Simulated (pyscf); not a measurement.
F–C(F)(O–Si(F)(F)–F)–Si(F)(F)–F + H• → F–C•(O–Si(F)(F)–F)–Si(F)(F)–F + HF (atom transfer; doublet surface; C–F broken, F–H formed). Structures and frequencies: ωB97X-D3(BJ)/def2-SVP in PySCF. Rate constants from transition-state theory, ωB97M-D3(BJ)/def2-TZVP energies (ideal gas, 1 atm, RRHO with modes under 100 cm⁻¹ raised to 100, one conformer, R ln 2 for chiral ones without a mode under 150 cm⁻¹; no tunnelling), k in cm³ molecule⁻¹ s⁻¹.

```json
[
 {"T (K)": "298", "1000/T": "3.354", "log10 k": "-35.03"},
 {"T (K)": "600", "1000/T": "1.667", "log10 k": "-22.58"},
 {"T (K)": "900", "1000/T": "1.111", "log10 k": "?"},
 {"T (K)": "1200", "1000/T": "0.833", "log10 k": "-16.19"}
]
```

Fit an Arrhenius line to the three values, give the activation energy, and predict k at 900 K.

Least squares gives log10 k = -10.04 − 7.46 × 1000/T, so Ea = 7.46 × ln 10 × 1.987 = 34.1 kcal/mol, against an electronic barrier of 32.7. At 900 K the line gives -18.33; the computed value is -18.36 (ΔG‡ = 52.4 kcal/mol), close to the line. On the product side the descent ends in a complex, 4.2 kcal/mol under the separated species and 61.9 kcal/mol under the saddle at ωB97X-D3(BJ)/def2-TZVP. At ωB97X-D3(BJ) the barrier from the zero used here is 34.7 kcal/mol. One saddle was located; it need not be the lowest between these sides. The angle at the transferred F is 173°.
